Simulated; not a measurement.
**Pulling the pair apart**

The pair of HF (SMILES F, atoms 1–2) and C2H3N (SMILES CC#N, atoms 3–8), both closed shells, in one local arrangement (a lower one may exist), relaxed at PBE0-D4/def2-TZVP:

```tsv
atom	x (Å)	y (Å)	z (Å)
F1	-2.0712	-0.9499	-2.9379
H2	-1.5487	-0.7102	-2.1955
C3	0.8752	0.4013	1.2407
C4	0.0686	0.0316	0.0985
N5	-0.5702	-0.2613	-0.8064
H6	0.4441	1.2746	1.7322
H7	0.9127	-0.4253	1.9515
H8	1.8895	0.6392	0.9172
```

C2H3N is shifted rigidly along the line between the mean atom positions of the two fragments (negative: closer). Counterpoise interaction energies in kJ/mol. Computed with an electronic-structure code (basis: def2-TZVPPD); correlated methods freeze the cores.

```
shift (Å)  PBE-D4  PBE0-D4  r2SCAN-D4
    -0.18   -39.2    -38.6      -37.4
    -0.09   -42.3    -41.7      -40.5
     0.00   -43.1    -42.5      -41.3
     0.09   -42.5    -41.8      -40.7
     0.21   -40.0    -39.4      -38.5
     0.44   -33.7    -33.2      -32.5
     0.88   -22.5    -22.2      -21.7
     1.76   -10.4    -10.4      -10.2
```

Problem. What does CCSD(T) give at these shifts? (Judge from chemistry; the value comes from the calculation.)

Solution. The calculation gives: -30.5, -35.0, -37.0, -37.2, -35.9, -31.0, -21.2, -10.1 kJ/mol. For zero shift, CCSD(T) at an estimated basis limit (MP2 extrapolated from triple and quadruple zeta, plus CCSD(T) − MP2 in triple zeta) gives -38.7 kJ/mol. These are counterpoise interaction energies, counted from the two frozen fragments.

T1 diagnostic: at most 0.013.

For scale, one of the runs: CCSD(T)/def2-TZVPPD, 219 basis functions, launched by `dft run in.yaml --threads 4 --pin off --events-out ev --progress --plain --max-ram 9574MiB`. The run took 63 s on 4 CPU threads of an Arm Neoverse V1 (shared host), with 3.6 GiB of host memory at its peak.
